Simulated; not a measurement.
System: 1T (CdI2-type) HfTe2. Method: r²SCAN-D4 (PAW).

Run with plane-wave cutoff 560 eV, 18×18×8 k mesh (along the axes of the cell as run), Fermi–Dirac smearing 0.05 eV, scalar-relativistic PAW data made under PBE.

Cell (relaxed at this level):

Space group P-3m1 (No. 164); a = 3.9902 Å, b = 3.9902 Å, c = 6.8454 Å, α = 90.00°, β = 90.00°, γ = 120.00°

```
atom  site  symmetry       x       y       z
----  ----  --------  ------  ------  ------
Hf      1a      -3m.  0.0000  0.0000  0.0000
Te      2d       3m.  0.3333  0.6667  0.2541
```

Problem. Give the computed bulk modulus.

Solution. 
bulk modulus: 20.3 GPa

The run finds no gap.

Note: the relaxation could not lower the start's symmetry, so the cell can be a saddle point above a distorted one; the bulk modulus comes from volumes at which shape and atoms were relaxed.

Spin–orbit coupling is not included; it can open a gap where bands touch, and shift volumes and moduli.

Computed values are for the static lattice.

The program is a quantum-chemistry and plane-wave code.
